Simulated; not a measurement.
Born–Oppenheimer molecular dynamics of AlH5OSi (8 atoms, charge 0, multiplicity 1). It starts at the highest image of a converged band. Of that band: Neighbouring images differ by up to 2.5 eV, so the band resolves the path poorly. A vibrational analysis at the climbing image gives one clearly imaginary mode, 1493i cm⁻¹: a first-order saddle point.

Method: RKS PBE0-D4/def2-SVP.

| Item | Value |
| --- | --- |
| ensemble | NVE (velocity Verlet) |
| time step | 0.5 fs |
| steps asked | 200 |
| starting velocities drawn for | 300 K |
| seed | 9858 |

Frames 0.5 fs apart, positions in Å, forces in eV/Å.

Velocities at 10 fs (Å/ps):

```
Al -0.07 -0.28 -6.15
O -0.49 1.51 0.88
Si -0.17 -0.78 2.69
H -1.84 7.15 -10.15
H 4.21 2.49 -9.04
H 2.46 5.63 7.65
H 5.52 -3.91 76.53
H 4.11 -5.90 10.69
```

```xyz
8
Properties=species:S:1:pos:R:3:forces:R:3 time_fs=10 energy_less_start_eV=-0.170 T=520
Al 0.593 -0.121 -0.767 0.56 0.14 -2.17
O 0.396 -0.141 1.122 -1.75 -0.32 0.97
Si -0.218 -0.293 2.717 -0.55 -0.02 1.17
H -1.610 -0.831 2.613 -0.01 0.59 -0.17
H 0.458 -1.440 3.352 0.50 0.00 0.18
H -0.007 1.007 3.545 -0.25 -0.87 -0.76
H 1.318 0.100 1.060 1.83 0.56 0.33
H -0.712 -0.690 -1.595 -0.33 -0.07 0.43
8
Properties=species:S:1:pos:R:3:forces:R:3 time_fs=10.5 energy_less_start_eV=-0.199 T=557
Al 0.593 -0.121 -0.770 0.66 0.18 -2.04
O 0.395 -0.141 1.122 -1.43 -0.23 0.98
Si -0.218 -0.293 2.718 -0.63 0.03 1.16
H -1.611 -0.827 2.608 -0.01 0.58 -0.15
H 0.460 -1.439 3.348 0.51 -0.03 0.21
H -0.006 1.009 3.548 -0.25 -0.91 -0.77
H 1.323 0.099 1.099 1.53 0.47 0.20
H -0.711 -0.693 -1.589 -0.38 -0.09 0.41
8
Properties=species:S:1:pos:R:3:forces:R:3 time_fs=11 energy_less_start_eV=-0.231 T=598
Al 0.593 -0.121 -0.773 0.76 0.21 -1.90
O 0.395 -0.140 1.123 -0.87 -0.08 1.01
Si -0.218 -0.294 2.720 -0.70 0.06 1.12
H -1.612 -0.821 2.602 -0.02 0.56 -0.12
H 0.464 -1.438 3.344 0.51 -0.06 0.23
H -0.006 1.009 3.549 -0.25 -0.91 -0.76
H 1.332 0.099 1.138 1.00 0.33 0.03
H -0.710 -0.696 -1.582 -0.42 -0.11 0.39
8
Properties=species:S:1:pos:R:3:forces:R:3 time_fs=11.5 energy_less_start_eV=-0.258 T=632
Al 0.593 -0.121 -0.777 0.84 0.25 -1.76
O 0.394 -0.139 1.124 -0.17 0.10 1.09
Si -0.218 -0.294 2.721 -0.77 0.04 1.06
H -1.613 -0.814 2.596 -0.03 0.53 -0.09
H 0.469 -1.437 3.341 0.49 -0.07 0.24
H -0.006 1.006 3.548 -0.24 -0.87 -0.74
H 1.343 0.100 1.177 0.34 0.15 -0.18
H -0.710 -0.699 -1.574 -0.46 -0.13 0.37
8
Properties=species:S:1:pos:R:3:forces:R:3 time_fs=12 energy_less_start_eV=-0.273 T=651
Al 0.593 -0.121 -0.781 0.91 0.28 -1.64
O 0.393 -0.138 1.125 0.55 0.28 1.22
Si -0.218 -0.294 2.723 -0.82 -0.01 0.98
H -1.614 -0.806 2.590 -0.05 0.50 -0.05
H 0.476 -1.436 3.338 0.47 -0.08 0.25
H -0.007 1.002 3.546 -0.22 -0.81 -0.69
H 1.355 0.101 1.216 -0.34 -0.02 -0.42
H -0.712 -0.703 -1.566 -0.50 -0.14 0.36
8
Properties=species:S:1:pos:R:3:forces:R:3 time_fs=12.5 energy_less_start_eV=-0.276 T=654
Al 0.594 -0.121 -0.784 0.97 0.30 -1.52
O 0.393 -0.138 1.126 1.19 0.44 1.38
Si -0.219 -0.295 2.725 -0.86 -0.11 0.88
H -1.615 -0.796 2.584 -0.07 0.46 -0.02
H 0.483 -1.435 3.336 0.43 -0.06 0.24
H -0.008 0.995 3.541 -0.20 -0.71 -0.61
H 1.366 0.102 1.254 -0.94 -0.17 -0.69
H -0.714 -0.707 -1.556 -0.52 -0.16 0.34
8
Properties=species:S:1:pos:R:3:forces:R:3 time_fs=13 energy_less_start_eV=-0.268 T=646
Al 0.594 -0.121 -0.788 1.01 0.32 -1.42
O 0.392 -0.137 1.127 1.72 0.56 1.54
Si -0.219 -0.295 2.727 -0.89 -0.24 0.77
H -1.616 -0.786 2.578 -0.09 0.42 0.01
H 0.491 -1.435 3.335 0.38 -0.04 0.23
H -0.010 0.987 3.536 -0.18 -0.57 -0.52
H 1.375 0.102 1.290 -1.41 -0.28 -0.95
H -0.718 -0.712 -1.546 -0.54 -0.16 0.33
8
Properties=species:S:1:pos:R:3:forces:R:3 time_fs=13.5 energy_less_start_eV=-0.258 T=632
Al 0.594 -0.121 -0.792 1.03 0.33 -1.34
O 0.392 -0.136 1.129 2.10 0.65 1.70
Si -0.220 -0.296 2.729 -0.90 -0.40 0.65
H -1.618 -0.774 2.571 -0.11 0.37 0.04
H 0.501 -1.434 3.334 0.32 -0.01 0.22
H -0.012 0.977 3.529 -0.14 -0.41 -0.41
H 1.380 0.102 1.324 -1.74 -0.36 -1.19
H -0.723 -0.717 -1.535 -0.55 -0.17 0.33
8
Properties=species:S:1:pos:R:3:forces:R:3 time_fs=14 energy_less_start_eV=-0.250 T=622
Al 0.595 -0.121 -0.797 1.03 0.33 -1.27
O 0.392 -0.135 1.131 2.35 0.70 1.83
Si -0.220 -0.296 2.731 -0.92 -0.60 0.53
H -1.620 -0.762 2.565 -0.13 0.32 0.07
H 0.511 -1.434 3.333 0.25 0.03 0.19
H -0.015 0.966 3.521 -0.10 -0.21 -0.28
H 1.381 0.101 1.355 -1.93 -0.40 -1.39
H -0.729 -0.722 -1.523 -0.55 -0.17 0.33
8
Properties=species:S:1:pos:R:3:forces:R:3 time_fs=14.5 energy_less_start_eV=-0.249 T=621
Al 0.596 -0.121 -0.801 1.01 0.33 -1.22
O 0.392 -0.134 1.133 2.44 0.71 1.92
Si -0.221 -0.297 2.732 -0.93 -0.82 0.39
H -1.622 -0.748 2.559 -0.15 0.27 0.09
H 0.522 -1.433 3.333 0.18 0.08 0.17
H -0.018 0.955 3.513 -0.06 0.00 -0.13
H 1.378 0.099 1.382 -1.96 -0.41 -1.55
H -0.737 -0.728 -1.510 -0.53 -0.16 0.34
8
Properties=species:S:1:pos:R:3:forces:R:3 time_fs=15 energy_less_start_eV=-0.257 T=631
Al 0.596 -0.121 -0.805 0.98 0.32 -1.19
O 0.393 -0.133 1.135 2.39 0.69 1.96
Si -0.222 -0.297 2.735 -0.94 -1.06 0.25
H -1.625 -0.734 2.553 -0.17 0.22 0.11
H 0.533 -1.433 3.334 0.10 0.12 0.14
H -0.021 0.944 3.504 -0.02 0.24 0.03
H 1.370 0.096 1.406 -1.84 -0.37 -1.66
H -0.746 -0.734 -1.496 -0.51 -0.15 0.35
8
Properties=species:S:1:pos:R:3:forces:R:3 time_fs=15.5 energy_less_start_eV=-0.272 T=652
Al 0.597 -0.121 -0.810 0.94 0.30 -1.16
O 0.394 -0.131 1.138 2.18 0.62 1.95
Si -0.223 -0.298 2.737 -0.96 -1.30 0.12
H -1.627 -0.720 2.548 -0.17 0.17 0.14
H 0.544 -1.432 3.335 0.02 0.17 0.11
H -0.024 0.934 3.495 0.03 0.48 0.19
H 1.357 0.092 1.426 -1.56 -0.30 -1.70
H -0.756 -0.741 -1.482 -0.47 -0.14 0.36
```

Of the whole run (100 fs, mean temperature of the second half 640 K): The conserved energy stayed within 0.25 meV per atom of its start (net change 0.021 meV per atom), so the integration is sound. The kinetic energy rose, since the run started high on the potential surface and went downhill. It ends in pieces (AlH + H4OSi), so much of that is their flight and rotation, not heat. A run of 0.1 ps of so small a system gives no equilibrium averages. The orbitals stay closed-shell, which can raise the energy where a bond breaks towards radicals; this wasn't checked here.

The run took 7.3 min on 1 thread of Arm Neoverse V1 (shared host), peak memory 0.15 GiB.
